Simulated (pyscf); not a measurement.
O=V(F)(F)–F (SMILES [O]=[V]([F])([F])[F]) + H₂ (SMILES [H][H]) → O=VH(F)–F (SMILES [O]=[VH]([F])[F]) + HF (SMILES F) (four-centre exchange; singlet surface; F–V, H–H broken, H–V, F–H formed). Optimised with ωB97X-D3(BJ)/def2-SVP in PySCF. Energies in eV from the separated reactants.

```json
[
 {"level": "ωB97X-D3(BJ)/def2-TZVP", "barrier": "1.64", "reaction energy": "+1.32"},
 {"level": "PBE/def2-TZVP", "barrier": "1.48", "reaction energy": "+1.50"},
 {"level": "r²SCAN/def2-TZVP", "barrier": "___", "reaction energy": "+1.59"},
 {"level": "B3LYP-D3(BJ)/def2-TZVP", "barrier": "1.63", "reaction energy": "+1.38"},
 {"level": "PBE0-D3(BJ)/def2-TZVP", "barrier": "___", "reaction energy": "___"},
 {"level": "M06-2X/def2-TZVP", "barrier": "1.62", "reaction energy": "+1.19"}
]
```

Q: Complete the blanks.

A: 
- r²SCAN/def2-TZVP, barrier: 1.54
- PBE0-D3(BJ)/def2-TZVP, barrier: 1.52
- PBE0-D3(BJ)/def2-TZVP, reaction energy: +1.31

At PBE, r²SCAN this geometry lies under the product side: in single points on another level's saddle the reverse barrier vanishes, and the forward threshold there is about the reaction energy. At the saddle there is also a short contact between V and the hydrogen that leaves in HF, which neither side keeps. One saddle was located; it need not be the lowest between these sides.
